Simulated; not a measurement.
## Nudged elastic band run: H4NO

Input:

```yaml
crystal:
  periodic: [false, false, false]
  atoms:
    - { symbol: H, position_ang: [0.296852, -0.738527, 0.007716] }
    - { symbol: O, position_ang: [0.605963, -1.662596, 0.045707] }
    - { symbol: "N", position_ang: [-0.544982, 1.018183, 0.08234] }
    - { symbol: H, position_ang: [1.426008, -1.682435, -0.458505] }
    - { symbol: H, position_ang: [-0.31175, 1.97849, -0.20239] }
    - { symbol: H, position_ang: [-1.471991, 1.086885, 0.525133] }
magnetization:
  spin_polarized: true
  initial_magnetization: 1
basis:
  gaussian: { orbitals: def2-SVPD }
hamiltonian:
  xc: b3lyp
  dispersion: d4
neb:
  order_check: false
  images: 7
  f_tol: 0.03
  max_iterations: 60
  final_atoms:
    - { symbol: H, position_ang: [-0.82662271, 0.05547613, -0.80549116] }
    - { symbol: O, position_ang: [0.52045055, -1.36592015, 0.23980207] }
    - { symbol: "N", position_ang: [-0.64307131, 0.75328342, -0.09251326] }
    - { symbol: H, position_ang: [1.42087591, -1.03881458, 0.06804731] }
    - { symbol: H, position_ang: [0.22945255, 1.24486367, -0.24694667] }
    - { symbol: H, position_ang: [-0.70098498, 0.35111152, 0.83710271] }
  initial_path:
    images:
      - { positions_ang: [[0.296852, -0.738527, 0.007716], [0.605963, -1.662596, 0.045707], [-0.544982, 1.018183, 0.08234], [1.426008, -1.682435, -0.458505], [-0.31175, 1.97849, -0.20239], [-1.471991, 1.086885, 0.525133]] }
      - { positions_ang: [[0.17828348, -0.66381559, -0.03347317], [0.60711949, -1.58983586, 0.08367921], [-0.57851911, 0.96369571, 0.01289079], [1.40906318, -1.58411056, -0.44301974], [-0.20510528, 1.84040867, -0.17809985], [-1.41074177, 1.03365763, 0.55802375]] }
      - { positions_ang: [[0.05971497, -0.58910417, -0.07466233], [0.60827599, -1.51707572, 0.12165141], [-0.61205622, 0.90920841, -0.05655841], [1.39211836, -1.48578612, -0.42753448], [-0.09846057, 1.70232735, -0.15380969], [-1.34949253, 0.98043025, 0.5909145]] }
      - { positions_ang: [[-0.05885355, -0.51439276, -0.1158515], [0.60943248, -1.44431558, 0.15962362], [-0.64559333, 0.85472112, -0.12600762], [1.37517355, -1.38746168, -0.41204922], [0.00818415, 1.56424602, -0.12951954], [-1.2882433, 0.92720288, 0.62380525]] }
      - { positions_ang: [[-0.17742207, -0.43968134, -0.15704066], [0.61058898, -1.37155544, 0.19759583], [-0.67913044, 0.80023382, -0.19545683], [1.35822873, -1.28913724, -0.39656396], [0.11482886, 1.42616469, -0.10522938], [-1.22699406, 0.87397551, 0.656696]] }
      - { positions_ang: [[-0.33972223, -0.31589197, -0.31915329], [0.58805437, -1.37014662, 0.20814739], [-0.67011565, 0.78849622, -0.16972093], [1.37389052, -1.22655658, -0.28041114], [0.14348478, 1.38083944, -0.1406587], [-1.09549179, 0.74325951, 0.70179768]] }
      - { positions_ang: [[-0.50202239, -0.19210261, -0.48126591], [0.56551976, -1.3687378, 0.21869895], [-0.66110087, 0.77675862, -0.14398504], [1.38955232, -1.16397591, -0.16425832], [0.17214071, 1.33551418, -0.17608802], [-0.96398952, 0.61254351, 0.74689936]] }
      - { positions_ang: [[-0.66432255, -0.06831324, -0.64337853], [0.54298516, -1.36732898, 0.22925051], [-0.65208609, 0.76502102, -0.11824915], [1.40521411, -1.10139525, -0.04810551], [0.20079663, 1.29018893, -0.21151735], [-0.83248725, 0.48182751, 0.79200103]] }
      - { positions_ang: [[-0.82662271, 0.05547613, -0.80549116], [0.52045055, -1.36592015, 0.23980207], [-0.64307131, 0.75328342, -0.09251326], [1.42087591, -1.03881458, 0.06804731], [0.22945255, 1.24486367, -0.24694667], [-0.70098498, 0.35111152, 0.83710271]] }
```

Launched with:

```bash
$ dft run input.yaml --threads 2 --pin off --max-ram 3072MiB --backend cpu --events-out ev --progress --plain --runs-dir out
```

Output, in part (warnings, iteration lines, the closing report on the highest movable image, with atoms numbered from 0):

```
NEB end point (image 0): max|allowed force component| = 1.235e-2 eV/Å (the criterion of neb.relax_end_points is 1.000e-2)
NEB end point (image 8): max|allowed force component| = 3.185e-3 eV/Å (the criterion of neb.relax_end_points is 1.000e-2)
NEB iter   1: max|band force component| = 4.212e0 eV/Å  barrier→ = 0.7338 eV  barrier← = 0.3338 eV  Δτ_max = 0.1526 Å  (419 SCF iters)
NEB iter   2: max|band force component| = 1.577e0 eV/Å  barrier→ = 0.5028 eV  barrier← = 0.1028 eV  Δτ_max = 0.1290 Å  (285 SCF iters)
NEB iter   3: max|band force component| = 1.337e0 eV/Å  barrier→ = 0.4930 eV  barrier← = 0.0930 eV  Δτ_max = 0.2000 Å  (283 SCF iters)
NEB iter   4: max|band force component| = 1.107e0 eV/Å  barrier→ = 0.4820 eV  barrier← = 0.0820 eV  Δτ_max = 0.1243 Å  (268 SCF iters)
NEB iter   5: max|band force component| = 3.313e-1 eV/Å  barrier→ = 0.4733 eV  barrier← = 0.0733 eV  CI = image 5  Δτ_max = 0.1336 Å  (276 SCF iters)
NEB iter   6: max|band force component| = 8.954e-1 eV/Å  barrier→ = 0.4769 eV  barrier← = 0.0769 eV  CI = image 5  Δτ_max = 0.0381 Å  (265 SCF iters)
NEB iter   7: max|band force component| = 2.064e-1 eV/Å  barrier→ = 0.4804 eV  barrier← = 0.0804 eV  CI = image 5  Δτ_max = 0.0482 Å  (272 SCF iters)
NEB iter   8: max|band force component| = 1.726e-1 eV/Å  barrier→ = 0.4869 eV  barrier← = 0.0870 eV  CI = image 5  Δτ_max = 0.0338 Å  (283 SCF iters)
NEB iter   9: max|band force component| = 1.873e-1 eV/Å  barrier→ = 0.4930 eV  barrier← = 0.0930 eV  CI = image 5  Δτ_max = 0.0167 Å  (268 SCF iters)
NEB iter  10: max|band force component| = 1.020e-1 eV/Å  barrier→ = 0.4924 eV  barrier← = 0.0924 eV  CI = image 5  Δτ_max = 0.0160 Å  (269 SCF iters)
NEB iter  11: max|band force component| = 6.618e-2 eV/Å  barrier→ = 0.4915 eV  barrier← = 0.0915 eV  CI = image 5  Δτ_max = 0.0109 Å  (254 SCF iters)
NEB iter  12: max|band force component| = 1.247e-2 eV/Å  barrier→ = 0.4912 eV  barrier← = 0.0912 eV  CI = image 5  Δτ_max = 0.0000 Å  (537 SCF iters)
Total energy: -3597.76950466 eV, -132.2155906404 hartree
Atom 0 at    -0.278662    -0.368969    -0.347435 Å, force    -0.000082     0.004873    -0.008220 eV/Å
Atom 1 at     0.441820    -1.376650    -0.037404 Å, force     0.006797    -0.006988     0.011487 eV/Å
Atom 2 at    -0.655934     0.700345    -0.141947 Å, force     0.004041     0.002976     0.001211 eV/Å
Atom 3 at     1.371498    -1.099881    -0.037438 Å, force    -0.009768     0.003600    -0.005002 eV/Å
Atom 4 at     0.096334     1.381734    -0.262614 Å, force    -0.001647    -0.000388     0.001254 eV/Å
Atom 5 at    -0.974956     0.763422     0.826839 Å, force     0.000659    -0.004073    -0.000730 eV/Å
Dipole moment:     0.241809     0.510337     0.151662 e Å
```

The run converged. A vibrational analysis at the climbing image gives one clearly imaginary mode, 1136i cm⁻¹: a first-order saddle point.

Final band (atoms are numbered from 1 in the order of the input):

| image | path coordinate (Å) | energy (kJ/mol) | H1–O2 (Å) | H1–N3 (Å) |
| --- | --- | --- | --- | --- |
| 0 | 0.00 | 0.0 | 0.98 | 1.95 |
| 1 | 0.39 | 0.4 | 0.98 | 1.93 |
| 2 | 0.78 | 3.0 | 0.98 | 1.89 |
| 3 | 1.17 | 6.9 | 0.98 | 1.82 |
| 4 | 1.56 | 16.0 | 1.00 | 1.61 |
| 5 | 1.95 | 47.4 | 1.28 | 1.15 |
| 6 | 2.31 | 40.7 | 1.67 | 1.03 |
| 7 | 2.67 | 39.2 | 1.93 | 1.02 |
| 8 | 3.03 | 38.6 | 2.22 | 1.01 |

Time of the run: 2.7 min on 2 threads of Arm Neoverse N1, on a shared host, peak memory 0.14 GiB.
